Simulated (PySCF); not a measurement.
Screening by computed properties: pick the candidate that meets the target.

Each SMILES stands for a single optimised conformer of the isolated species (atoms past krypton carry core potentials, spin–orbit coupling is left out); the electronic structure was computed with PySCF and density fitting.

The conformers computed, where there is a choice (atom-mapped SMILES and torsion angles):
- `[NH2:1][SiH2:2][SiH2:3][CH2:4][SiH3:5]`: N1–Si2–Si3–C4 -49°, Si2–Si3–C4–Si5 -178°, H–N1–Si2–Si3 -168°, H–N1–Si2–Si3 54°
- `[CH:1]#[C:2][c:3]1[n:4][se:5][n:6][c:7]1[CH:8]1[CH2:9][CH2:10]1`: N6–C7–C8–C9 -36°

The conformers of `C=N[C@@H]1CCN([SiH3])C1` aren't listed.

Question: Wanted: lowest singlet excitation below 4.7 eV (TDDFT wB97X-D/def2-SVPD) and HOMO energy below -9 eV (wB97X-D/def2-SVPD), at PBE0-D3(BJ)/def2-SVP geometries. Which candidate meets both?
A. `[H][Zr]([H])([Cl])[Cl]`
B. `C=N[C@H]1CN(CC1)[SiH3]`
C. `C#Cc1n[se]nc1C1CC1`
D. `S=C1C=C1`
E. `N[SiH2][SiH2]C[SiH3]`

Answer: A. Computed values:
```csv
species,lowest singlet excitation,HOMO energy
S=C1C=C1,3.46 eV,-7.86 eV
[H][Zr]([H])([Cl])[Cl],4.15 eV,-10.87 eV
C#Cc1n[se]nc1C1CC1,4.39 eV,-8.63 eV
C=N[C@H]1CN(CC1)[SiH3],5.01 eV,-8.23 eV
N[SiH2][SiH2]C[SiH3],5.98 eV,-9.11 eV
```

Question: Wanted: static isotropic polarisability above 105 au (wB97X-D/def2-SVPD) and lowest triplet excitation (Tamm–Dancoff) above 4.1 eV (TDA wB97X-D/def2-SVPD), at PBE0-D3(BJ)/def2-SVP geometries. Which candidate meets both?
A. `C=N[C@@H]1CCN([SiH3])C1`
B. `[H][Zr]([H])([Cl])[Cl]`
C. `c1cc1=S`
D. `c1c[c]([AlH2])ccc1`
E. `[SiH2](N)[SiH2]C[SiH3]`

Answer: E. Computed values:
| species | static isotropic polarisability | lowest triplet excitation (Tamm–Dancoff) |
| --- | --- | --- |
| c1cc1=S | 55.3 au | 3.17 eV |
| [H][Zr]([H])([Cl])[Cl] | 72.9 au | 3.83 eV |
| c1c[c]([AlH2])ccc1 | 97.7 au | 4.00 eV |
| C=N[C@@H]1CCN([SiH3])C1 | 102.3 au | 4.25 eV |
| [SiH2](N)[SiH2]C[SiH3] | 107.6 au | 5.59 eV |

Cost: 6 timed runs behind this (TDDFT wB97X-D/def2-SVPD; inputs of 5 to 20 atoms) needed 19 s to 6.2 min of wall time each (median 1.8 min), on one thread of various AMD EPYC, Arm Neoverse and Intel Xeon processors (where recorded). Some hosts were shared, so the times are rough.
